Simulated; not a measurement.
**C2H4O3: a reaction over two bond lengths**

Aim: map the energy of C2H4O3 over two coordinates, and find its wells, ridges and stiffness.

Computed with an electronic-structure code. Level: RKS PBE0-D4/def2-SVP.

### Step 1. Reference run: C2H4O3, relaxed

input.yaml

```yaml
crystal:
  periodic: [false, false, false]
  atoms:
    - { symbol: H, position_ang: [-0.929461, -1.466156, -1.528347] }
    - { symbol: O, position_ang: [0.15789, -1.261168, -0.878837] }
    - { symbol: C, position_ang: [-0.718308, -0.35948, -0.600891] }
    - { symbol: O, position_ang: [-0.556025, 0.648913, 0.228134] }
    - { symbol: C, position_ang: [0.724236, 0.729055, 0.880487] }
    - { symbol: O, position_ang: [-1.801449, -0.56804, -1.250725] }
    - { symbol: H, position_ang: [1.539053, 0.795515, 0.132083] }
    - { symbol: H, position_ang: [0.891158, -0.16213, 1.518681] }
    - { symbol: H, position_ang: [0.692806, 1.643591, 1.499415] }
basis:
  gaussian: { orbitals: def2-SVP }
hamiltonian:
  xc: pbe0
  dispersion: d4
output:
  forces: true
relax:
  f_tol: 0.02
  max_steps: 120
  constraints: [{ distance: [0, 5] }, { distance: [0, 1] }]
  escape_saddle: false
```

Started as:

```
$ dft run input.yaml --threads 1 --pin off --max-ram 2560MiB --backend cpu --events-out ev --progress --plain --runs-dir out
```

Log, shortened:

```text
Warning: RAYON_NUM_THREADS=1 ignored (pool sized by the plan → 1); use --threads N
[...]
Functional definition: PBE0
[...]
980 factors; integrals over basis functions are off by at most 2.4e-4 eV
[...]
mean field -8263.99740103 eV, -303.6963029492 hartree, gradient 3.6e-5 eV, S^2 0.000000; 0 other end points of the search recorded, 0 dependent functions left out
[...]
reference -8263.99742182 eV, -303.6963037134 hartree; 20, 20 occupied and 70, 70 virtual orbitals, 980 factors
relax step   1: F+E_penalty+E_count = -8264.10854960 eV  Δ(F+E_penalty+E_count) = +0.000e0 eV  max|allowed force component| = 8.926e-1 eV/Å  Δτ_max = 0.0000 Å  (26 SCF iters, accepted)
[...]
relax step   4: F+E_penalty+E_count = -8264.14540932 eV  Δ(F+E_penalty+E_count) = -1.306e-4 eV  max|allowed force component| = 3.566e-2 eV/Å  Δτ_max = 0.0024 Å  (24 SCF iters, accepted)
[...]
relax step   5: F+E_penalty+E_count = -8264.14549442 eV  Δ(F+E_penalty+E_count) = -8.509e-5 eV  max|allowed force component| = 3.329e-3 eV/Å  Δτ_max = 0.0079 Å  (31 SCF iters, accepted)
  distance H 0 - O 5 held at 1.282205 Å   reaction = -4.3816e-2 eV/Å
  distance H 0 - O 1 held at 1.283049 Å   reaction = -2.7303e-1 eV/Å
980 factors; integrals over basis functions are off by at most 2.3e-4 eV
mean field -8264.03383744 eV, -303.6976419624 hartree, gradient 1.4e-5 eV, S^2 0.000000; 1 other end points of the search recorded, 0 dependent functions left out
[...]
reference -8264.03385820 eV, -303.6976427255 hartree; 20, 20 occupied and 70, 70 virtual orbitals, 980 factors
Total energy: -8264.14551518 eV, -303.7017460439 hartree
Atom 0 at    -0.928653    -1.467743    -1.523056 Å, force    -0.199496    -0.076705    -0.148783 eV/Å
Atom 1 at     0.149852    -1.250469    -0.862879 Å, force     0.231272     0.044793     0.141006 eV/Å
Atom 2 at    -0.713015    -0.356165    -0.596670 Å, force    -0.003329    -0.001916    -0.002823 eV/Å
Atom 3 at    -0.543339     0.639433     0.220992 Å, force     0.002024     0.001892     0.002148 eV/Å
Atom 4 at     0.719407     0.723954     0.872787 Å, force    -0.001583     0.001545    -0.000211 eV/Å
Atom 5 at    -1.783606    -0.555296    -1.239254 Å, force    -0.028721     0.032004     0.009840 eV/Å
Atom 6 at     1.529976     0.800634     0.134609 Å, force    -0.000600     0.000083     0.000113 eV/Å
Atom 7 at     0.887818    -0.161453     1.501921 Å, force    -0.000045    -0.000427    -0.001175 eV/Å
Atom 8 at     0.681459     1.627206     1.491550 Å, force     0.000477    -0.001268    -0.000117 eV/Å
Dipole moment:     0.418233     0.174454     0.324288 e Å
```

It took 19 s on 1 thread of Arm Neoverse V2, shared host; peak memory 0.17 GiB.

The steps of the relaxation:

```tsv
step	energy from step 1 (eV)	largest force component (eV/Å)
1	0.0000	0.8926
2	-0.0334	0.2670
3	-0.0367	0.0750
4	-0.0369	0.0357
5	-0.0369	0.0033
```

Close pairs (by a distance rule), those that changed most:

```tsv
bond	before (Å)	after (Å)	change (Å)
O2–C3	1.288	1.271	-0.017
C3–O4	1.315	1.299	-0.016
C3–O6	1.280	1.264	-0.016
O4–C5	1.439	1.424	-0.016
C5–H8	1.109	1.099	-0.010
C5–H7	1.108	1.099	-0.009
C5–H9	1.105	1.096	-0.009
```

### Step 2. Plan of the scan

- distance H1–O6 (bond that forms): 9 values from 0.873 to 2.073 Å
- distance H1–O2 (bond that breaks): 9 values from 0.873 to 2.073 Å

Relaxed at each point: all other coordinates. Energies count from a guessed transition structure relaxed with its forming and breaking bonds held. Points are written as (first, second).

Below, 3 of the grid's runs; all are launched alike.

### Step 3. Point (0.962 Å, 2.073 Å)

input.yaml

```yaml
crystal:
  periodic: [false, false, false]
  atoms:
    - { symbol: H, position_ang: [-1.463778, -1.402837, -1.718173] }
    - { symbol: O, position_ang: [0.36575, -1.266906, -0.752938] }
    - { symbol: C, position_ang: [-0.532454, -0.479041, -0.602143] }
    - { symbol: O, position_ang: [-0.494489, 0.572393, 0.183999] }
    - { symbol: C, position_ang: [0.721856, 0.753948, 0.892772] }
    - { symbol: O, position_ang: [-1.685579, -0.600117, -1.236624] }
    - { symbol: H, position_ang: [1.563039, 0.870589, 0.194359] }
    - { symbol: H, position_ang: [0.923095, -0.109239, 1.543489] }
    - { symbol: H, position_ang: [0.602462, 1.661309, 1.495259] }
basis:
  gaussian: { orbitals: def2-SVP }
hamiltonian:
  xc: pbe0
  dispersion: d4
output:
  forces: true
relax:
  f_tol: 0.02
  max_steps: 50
  escape_saddle: false
  constraints: [{ distance: [0, 5] }, { distance: [0, 1] }]
scf:
  lower_state_search: "off"
```

Started as:

```
$ dft run input.yaml --threads 1 --pin off --max-ram 2560MiB --backend cpu --events-out ev --progress --plain --runs-dir out
```

Log, shortened:

```text
Warning: RAYON_NUM_THREADS=1 ignored (pool sized by the plan → 1); use --threads N
[...]
[... 1 set-up line as earlier in the session ...]
[...]
976 factors; integrals over basis functions are off by at most 3.2e-4 eV
[...]
mean field -8265.51220695 eV, -303.7519710400 hartree, gradient 7.3e-6 eV, S^2 0.000000; 0 other end points of the search recorded, 0 dependent functions left out
[...]
reference -8265.51222697 eV, -303.7519717757 hartree; 20, 20 occupied and 70, 70 virtual orbitals, 976 factors
relax step   1: F+E_penalty+E_count = -8265.62343571 eV  Δ(F+E_penalty+E_count) = +0.000e0 eV  max|allowed force component| = 6.175e-1 eV/Å  Δτ_max = 0.0000 Å  (14 SCF iters, accepted)
[...]
relax step   4: F+E_penalty+E_count = -8265.63562750 eV  Δ(F+E_penalty+E_count) = +6.773e-6 eV  max|allowed force component| = 4.087e-2 eV/Å  Δτ_max = 0.0034 Å  (14 SCF iters, rejected (line search))
[...]
Atom 0 at    -1.484700    -1.397625    -1.724497 Å, force    -0.588723    -0.349810    -0.534643 eV/Å
Atom 1 at     0.356826    -1.296221    -0.778015 Å, force     0.661244     0.038449     0.344977 eV/Å
Atom 2 at    -0.517161    -0.489669    -0.602307 Å, force     0.006578     0.001229    -0.005071 eV/Å
Atom 3 at    -0.486663     0.568389     0.184706 Å, force     0.001295    -0.003360     0.000433 eV/Å
Atom 4 at     0.723962     0.758928     0.897322 Å, force     0.000018    -0.000261     0.000196 eV/Å
Atom 5 at    -1.679683    -0.595423    -1.230636 Å, force    -0.077968     0.314553     0.195819 eV/Å
Atom 6 at     1.569917     0.881885     0.205427 Å, force     0.000229    -0.000196    -0.000441 eV/Å
Atom 7 at     0.929975    -0.098467     1.554546 Å, force     0.000367    -0.000399     0.000096 eV/Å
Atom 8 at     0.587428     1.668302     1.493455 Å, force    -0.003039    -0.000206    -0.001366 eV/Å
Dipole moment:     0.080274     0.111994     0.119961 e Å
Checks for a lower state left out: stability, starts, cluster_reference, orbital_swaps, neighbouring_geometries, increment
```

It took 11 s on 1 thread of Arm Neoverse V2, shared host; peak memory 0.15 GiB.

On the map this point reads −1.49 eV.

### Step 4. The run at (1.225 Å, 1.540 Å)

input.yaml

```yaml
crystal:
  periodic: [false, false, false]
  atoms:
    - { symbol: H, position_ang: [-1.069485, -1.485553, -1.596148] }
    - { symbol: O, position_ang: [0.225964, -1.232692, -0.802756] }
    - { symbol: C, position_ang: [-0.673119, -0.38366, -0.598864] }
    - { symbol: O, position_ang: [-0.532654, 0.625338, 0.209855] }
    - { symbol: C, position_ang: [0.720301, 0.730428, 0.876184] }
    - { symbol: O, position_ang: [-1.772209, -0.549094, -1.235801] }
    - { symbol: H, position_ang: [1.537203, 0.818282, 0.146252] }
    - { symbol: H, position_ang: [0.896288, -0.154317, 1.504097] }
    - { symbol: H, position_ang: [0.667613, 1.631366, 1.497181] }
basis:
  gaussian: { orbitals: def2-SVP }
hamiltonian:
  xc: pbe0
  dispersion: d4
output:
  forces: true
relax:
  f_tol: 0.02
  max_steps: 50
  escape_saddle: false
  constraints: [{ distance: [0, 5] }, { distance: [0, 1] }]
scf:
  lower_state_search: "off"
```

Started as:

```
$ dft run input.yaml --threads 1 --pin off --max-ram 2560MiB --backend cpu --events-out ev --progress --plain --runs-dir out
```

Log:

```text
Warning: RAYON_NUM_THREADS=1 ignored (pool sized by the plan → 1); use --threads N
The last accepted step is kept in <dir> (removed where the run ends without a failure and the disk answers)
Engine: dft, aarch64-unknown-linux-gnu
[... 1 set-up line as earlier in the session ...]
  parameter a = 0.25
  parameter kappa = 0.804
  parameter beta = 0.06672455060314922
  exchange = (1 - a)*pbe_x(kappa = kappa, mu = beta*pi^2/3) + a*exact_x
  correlation = pbe_c(beta = beta)
these checks for a lower state are left out or cut short: stability, starts, cluster_reference, orbital_swaps, neighbouring_geometries, increment
979 factors; integrals over basis functions are off by at most 3.6e-4 eV
mean field evaluation 1: about -8258.8407 eV, gradient 5.4e1 eV
mean field evaluation 2: about -8254.9707 eV, gradient 7.3e1 eV
mean field evaluation 4: about -8264.1292 eV, gradient 4.4e0 eV
mean field evaluation 8: about -8264.2051 eV, gradient 8.6e-2 eV
mean field evaluation 16: about -8264.2051 eV, gradient 9.4e-6 eV
mean field -8264.20512636 eV, -303.7039367141 hartree, gradient 8.1e-6 eV, S^2 0.000000; 0 other end points of the search recorded, 0 dependent functions left out
the calculation of the forces begins
reference -8264.20514730 eV, -303.7039374840 hartree; 20, 20 occupied and 70, 70 virtual orbitals, 979 factors
relax step   1: F+E_penalty+E_count = -8264.31715894 eV  Δ(F+E_penalty+E_count) = +0.000e0 eV  max|allowed force component| = 1.711e0 eV/Å  Δτ_max = 0.0000 Å  (15 SCF iters, accepted)
  distance H 0 - O 5 held at 1.225001 Å   reaction = +2.7512e0 eV/Å
  distance H 0 - O 1 held at 1.539999 Å   reaction = -1.1680e-1 eV/Å
these checks for a lower state are left out or cut short: stability, starts, cluster_reference, orbital_swaps, neighbouring_geometries, increment
979 factors; integrals over basis functions are off by at most 3.7e-4 eV
mean field -8264.23127467 eV, -303.7048976470 hartree, gradient 1.6e-6 eV, S^2 0.000000; 0 other end points of the search recorded, 0 dependent functions left out
the calculation of the forces begins
reference -8264.23129563 eV, -303.7048984173 hartree; 20, 20 occupied and 70, 70 virtual orbitals, 979 factors
relax step   2: F+E_penalty+E_count = -8264.34327970 eV  Δ(F+E_penalty+E_count) = -2.612e-2 eV  max|allowed force component| = 9.633e-1 eV/Å  Δτ_max = 0.0180 Å  (21 SCF iters, accepted)
  distance H 0 - O 5 held at 1.225001 Å   reaction = +2.8074e0 eV/Å
  distance H 0 - O 1 held at 1.539999 Å   reaction = -4.2823e-1 eV/Å
these checks for a lower state are left out or cut short: stability, starts, cluster_reference, orbital_swaps, neighbouring_geometries, increment
979 factors; integrals over basis functions are off by at most 3.7e-4 eV
mean field evaluation 32: about -8264.2411 eV, gradient 1.6e-6 eV
mean field -8264.24108906 eV, -303.7052583191 hartree, gradient 1.6e-6 eV, S^2 0.000000; 0 other end points of the search recorded, 0 dependent functions left out
the calculation of the forces begins
reference -8264.24111003 eV, -303.7052590899 hartree; 20, 20 occupied and 70, 70 virtual orbitals, 979 factors
relax step   3: F+E_penalty+E_count = -8264.35300912 eV  Δ(F+E_penalty+E_count) = -9.729e-3 eV  max|allowed force component| = 6.794e-2 eV/Å  Δτ_max = 0.0211 Å  (21 SCF iters, accepted)
  distance H 0 - O 5 held at 1.225001 Å   reaction = +2.9517e0 eV/Å
  distance H 0 - O 1 held at 1.539999 Å   reaction = -6.9160e-1 eV/Å
these checks for a lower state are left out or cut short: stability, starts, cluster_reference, orbital_swaps, neighbouring_geometries, increment
979 factors; integrals over basis functions are off by at most 3.7e-4 eV
mean field -8264.24147910 eV, -303.7052726528 hartree, gradient 2.8e-6 eV, S^2 0.000000; 0 other end points of the search recorded, 0 dependent functions left out
the calculation of the forces begins
reference -8264.24150008 eV, -303.7052734238 hartree; 20, 20 occupied and 70, 70 virtual orbitals, 979 factors
relax step   4: F+E_penalty+E_count = -8264.35338512 eV  Δ(F+E_penalty+E_count) = -3.760e-4 eV  max|allowed force component| = 2.590e-2 eV/Å  Δτ_max = 0.0054 Å  (14 SCF iters, accepted)
  distance H 0 - O 5 held at 1.225001 Å   reaction = +2.9658e0 eV/Å
  distance H 0 - O 1 held at 1.539999 Å   reaction = -7.2033e-1 eV/Å
these checks for a lower state are left out or cut short: stability, starts, cluster_reference, orbital_swaps, neighbouring_geometries, increment
979 factors; integrals over basis functions are off by at most 3.7e-4 eV
mean field -8264.24154356 eV, -303.7052750216 hartree, gradient 1.5e-6 eV, S^2 0.000000; 0 other end points of the search recorded, 0 dependent functions left out
the calculation of the forces begins
reference -8264.24156454 eV, -303.7052757929 hartree; 20, 20 occupied and 70, 70 virtual orbitals, 979 factors
relax step   5: F+E_penalty+E_count = -8264.35340734 eV  Δ(F+E_penalty+E_count) = -2.222e-5 eV  max|allowed force component| = 2.842e-2 eV/Å  Δτ_max = 0.0054 Å  (15 SCF iters, accepted)
  distance H 0 - O 5 held at 1.225001 Å   reaction = +2.9699e0 eV/Å
  distance H 0 - O 1 held at 1.539999 Å   reaction = -7.1383e-1 eV/Å
these checks for a lower state are left out or cut short: stability, starts, cluster_reference, orbital_swaps, neighbouring_geometries, increment
979 factors; integrals over basis functions are off by at most 3.7e-4 eV
mean field -8264.24155384 eV, -303.7052753994 hartree, gradient 2.2e-6 eV, S^2 0.000000; 0 other end points of the search recorded, 0 dependent functions left out
the calculation of the forces begins
reference -8264.24157482 eV, -303.7052761705 hartree; 20, 20 occupied and 70, 70 virtual orbitals, 979 factors
relax step   6: F+E_penalty+E_count = -8264.35343339 eV  Δ(F+E_penalty+E_count) = -2.605e-5 eV  max|allowed force component| = 1.381e-2 eV/Å  Δτ_max = 0.0030 Å  (14 SCF iters, accepted)
  distance H 0 - O 5 held at 1.225001 Å   reaction = +2.9730e0 eV/Å
  distance H 0 - O 1 held at 1.539999 Å   reaction = -7.1935e-1 eV/Å
Total energy: -8264.35345437 eV, -303.7093876683 hartree
Atom 0 at    -1.099172    -1.496797    -1.616194 Å, force    -2.225320     2.205490     0.564285 eV/Å
Atom 1 at     0.204349    -1.260649    -0.830913 Å, force     0.610462     0.100277     0.372899 eV/Å
Atom 2 at    -0.647440    -0.395426    -0.594977 Å, force    -0.000424     0.013814    -0.013644 eV/Å
Atom 3 at    -0.522416     0.624084     0.211765 Å, force     0.002038    -0.001818     0.004190 eV/Å
Atom 4 at     0.724588     0.739443     0.884339 Å, force    -0.003202    -0.002001    -0.002586 eV/Å
Atom 5 at    -1.766723    -0.544277    -1.231866 Å, force     1.613069    -2.317597    -0.928063 eV/Å
Atom 6 at     1.546560     0.833763     0.160594 Å, force     0.000712     0.001516     0.001819 eV/Å
Atom 7 at     0.905627    -0.142058     1.515721 Å, force     0.001649     0.001888     0.001293 eV/Å
Atom 8 at     0.654530     1.642016     1.501532 Å, force     0.001015    -0.001570    -0.000194 eV/Å
Dipole moment:     0.292829     0.144422     0.245019 e Å
Checks for a lower state left out: stability, starts, cluster_reference, orbital_swaps, neighbouring_geometries, increment
```

Run time: 14 s. Hardware: 1 thread of Arm Neoverse V2, shared host; peak memory 0.15 GiB.

Along the way:

```tsv
step	energy from step 1 (eV)	largest force component (eV/Å)
1	0.0000	1.7113
2	-0.0261	0.9633
3	-0.0359	0.0679
4	-0.0362	0.0259
5	-0.0362	0.0284
6	-0.0363	0.0138
```

Distances of close pairs at the start and the end, largest changes first:

```tsv
bond	before (Å)	after (Å)	change (Å)
O2–C3	1.253	1.237	-0.016
C3–O6	1.281	1.296	+0.015
C3–O4	1.301	1.306	+0.005
O4–C5	1.423	1.422	-0.001
C5–H7	1.099	1.099	+0.000
C5–H8	1.099	1.099	+0.000
C5–H9	1.095	1.096	+0.000
H1–O6	1.225	1.225	+0.000
```

Energy on the map's scale: −0.21 eV.

(Continued in part 2 of 2.)
